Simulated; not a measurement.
Input file for the program: R-wB97X-V/def2-TZVPPD on C2H2 (SMILES C#C) with ghost functions, monomers drawn apart or pushed together. Files ending in .json are basis or fitting sets from the Basis Set Exchange.

Input:
```yaml
crystal:
  periodic: [false, false, false]
  atoms:
    - {symbol: C, position_ang: [-0.36293176, 0.53691007, 5.96965932]}
    - {symbol: C, position_ang: [0.34106742, -0.42767652, 5.88541657]}
    - {symbol: H, position_ang: [-0.98748496, 1.39360041, 6.04834236]}
    - {symbol: H, position_ang: [0.96570950, -1.28468117, 5.81040092]}
basis:
  gaussian:
    orbitals: def2-TZVPPD.json
    ghost_atoms:
      - {symbol: C, position_ang: [0.02740433, -0.06384661, -1.16162393]}
      - {symbol: C, position_ang: [-0.01756274, 0.00859907, 0.03286184]}
      - {symbol: H, position_ang: [0.06687761, -0.12775417, -2.22156615]}
      - {symbol: H, position_ang: [-0.05588855, 0.07136604, 1.09553516]}
hamiltonian:
  xc: {name: wB97X-V}
scf: {lower_state_search: off}
```

It printed:

```
WARN dft: RAYON_NUM_THREADS=1 ignored (pool sized by the plan → 1); use --threads N
Functional definition: wB97X-V
these checks for a lower state are left out or cut short: stability, starts, cluster_reference, orbital_swaps, neighbouring_geometries, increment
integrals: 0.10 GiB planned
882 factors; their error is unknown
integrals: 0.13 GiB planned
287 factors; integrals over basis functions are off by at most 7.6e-5 eV
mean field: 0.92 GiB planned
mean field evaluation 1: about -2102.2696 eV, gradient 3.0e1 eV
mean field evaluation 2: about -2103.6807 eV, gradient 1.7e1 eV
mean field evaluation 4: about -2104.3307 eV, gradient 8.9e-1 eV
mean field evaluation 8: about -2104.3284 eV, gradient 4.7e-3 eV
mean field -2104.32841008 eV, -77.3326427054 hartree, gradient 5.9e-6 eV, S^2 0.000000; 0 other end points of the search recorded, 0 dependent functions left out
reference -2104.32840855 eV, -77.3326426493 hartree; 7, 7 occupied and 209, 209 virtual orbitals, 882 factors
Total energy: -2104.32840855 eV, -77.3326426493 hartree
Checks for a lower state left out: stability, starts, cluster_reference, orbital_swaps, neighbouring_geometries, increment
```

The run converged.

Cost: around 5 core-seconds (rough).
